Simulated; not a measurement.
in.yaml

```yaml
crystal:
  periodic: [false, false, false]
  atoms:
    - {symbol: B, position_ang: [0.000000, 0.000000, 0.000000]}
    - {symbol: F, position_ang: [0.000000, 0.000000, 4.182000]}
basis:
  gaussian: {orbitals: 6-31G}
total_charge: 1
magnetization: {spin_polarized: true, initial_magnetization: 1}
hamiltonian: {xc: {name: r2SCAN}}
correlation: {method: ccsd, electrons: outside_noble_gas}
accuracy: high
scf: {lower_state_search: full}
```

```sh
$ dft run in.yaml --threads 1 --pin off --events-out ev --progress --plain --max-ram 2393MiB
```

Task: Roughly how long does this take on 1 thread of Intel Xeon 6975P-C, shared host, and how much host memory?

Result: 12 s wall and 0.16 GiB.

```
313 factors; integrals over basis functions are off by at most 3.7e-9 eV
mean field evaluation 1: about -3340.7796 eV, gradient 7.4e1 eV
mean field evaluation 2: about -3340.7391 eV, gradient 7.4e1 eV
mean field evaluation 4: about -3346.9294 eV, gradient 5.8e1 eV
mean field evaluation 8: about -3346.9294 eV, gradient 5.8e1 eV
mean field evaluation 16: about -3373.7378 eV, gradient 1.0e-1 eV
mean field evaluation 32: about -3373.7985 eV, gradient 7.6e-6 eV
mean field evaluation 64: about -3361.9051 eV, gradient 2.9e1 eV
mean field evaluation 96: about -3373.7903 eV, gradient 1.7e-1 eV
mean field evaluation 128: about -3373.7956 eV, gradient 2.7e-1 eV
mean field evaluation 160: about -3373.7973 eV, gradient 1.7e-1 eV
...
cycle  18  -4.00360245 eV  change   -3.8e-7 eV  update   1.9e-7
cycle  19  -4.00360284 eV  change   -3.8e-7 eV  update   9.9e-8
cycle  20  -4.00360301 eV  change   -1.7e-7 eV  update   5.4e-8
cycle  21  -4.00360297 eV  change    4.3e-8 eV  update   2.3e-8
cycle  22  -4.00360249 eV  change    4.7e-7 eV  update   8.8e-8
cycle  23  -4.00360221 eV  change    2.8e-7 eV  update   4.2e-8
cycle  24  -4.00360220 eV  change    8.9e-9 eV  update   1.2e-8
cycle  25  -4.00360219 eV  change    1.6e-8 eV  update   5.7e-9
cycle  26  -4.00360219 eV  change  -8.3e-11 eV  update   1.9e-9
cycle  27  -4.00360219 eV  change   1.9e-10 eV  update  9.7e-10
Total energy: -3367.09181703 eV, -123.7383419792 hartree
```
